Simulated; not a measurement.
Born–Oppenheimer molecular dynamics of CH₅B (7 atoms, charge 0, multiplicity 1). It goes on from the last frame of an earlier run, with new velocities.

All numbers below come from an electronic-structure code, RKS LDA/def2-mTZVP.

| Property | Result |
| --- | --- |
| ensemble | NVT, Langevin thermostat |
| time step | 1 fs |
| steps asked | 150 |
| set temperature | 700 K |
| friction | 0.05 /fs |
| seed | 14576 |

First frame:

```xyz
7
Properties=species:S:1:pos:R:3
B -0.005 -0.022 -0.003
C 0.014 -0.061 1.569
H -0.931 -0.484 1.913
H 0.735 -0.587 2.206
H 0.031 0.956 1.960
H 0.950 -0.200 -0.561
H -1.026 0.254 -0.544
```

Q: What does the run give?

A: All steps were run.

```json
{"steps done": "150", "time covered": "150 fs", "mean temperature over the second half": "591 K", "spread of the potential energy over the second half": "19.8 meV per atom", "mean potential energy of the second half above the start": "14.8 meV per atom"}
```

The mean temperature of the second half is 16 % below the set value. A run of 0.15 ps of so small a system gives no equilibrium averages.

Q: What happens to the structure?

A: The same pairs are bonded in the first frame and the last. Pairs count as bonded within 1.25 times the sum of covalent radii (0.12 Å more for H–H). The details hang on the random start.

Q: How do temperature and energy run in time?

A: 
```csv
time (fs),T (K),potential energy less start (eV)
0,600,0.000
12,723,-0.067
24,611,0.034
36,556,0.059
48,667,0.231
60,381,0.149
72,311,0.088
84,545,-0.060
96,481,0.151
108,510,-0.092
120,558,-0.004
132,593,0.057
144,590,0.489
```

Run time: 96 s on 1 thread of Arm Neoverse V1, with other jobs on the host, peak memory 0.09 GiB.
